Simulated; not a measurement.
The gradient vanishes at this geometry of AlCl3 (charge +1), reached from a start meant as [AlCl3]+, here in pieces Cl3 + Al (point group C2v).

```xyz
4

Al     1.8793    -0.9788     1.0662
Cl    -1.8761    -1.4099    -0.0987
Cl     0.3725     2.1931    -0.7543
Cl    -0.3758     0.1957    -0.2132
```
Charge +1, spin multiplicity 2.

### Question
Minimum or saddle, according to B3LYP (VWN5)/def2-TZVP, unrestricted?

### Answer
Saddle of order 2, 104i, 98i cm⁻¹ (smaller imaginary values count as noise). Harmonic wavenumbers (cm⁻¹): 104i, 98i, 14i, 86, 177, 296. The lowest imaginary mode moves mainly Cl4. Stepping along it and relaxing lowers the energy by 38.3 kcal/mol: it ends as a complex of AlCl + Cl2 (closest contact Cl3···Cl4 3.3 Å, total charge +1), and the point group is then Cs (minimum of the loosely bound pieces). Another start of this set ends 71.2 kcal/mol lower than the final point (the intended structure, bonds Al1–Cl2, Al1–Cl3, Al1–Cl4; C2v). At the final point <S²> = 0.75. Which piece holds the charge and spin is not read from the run. At the end point: Distances between the pieces and their soft modes are only loosely converged.
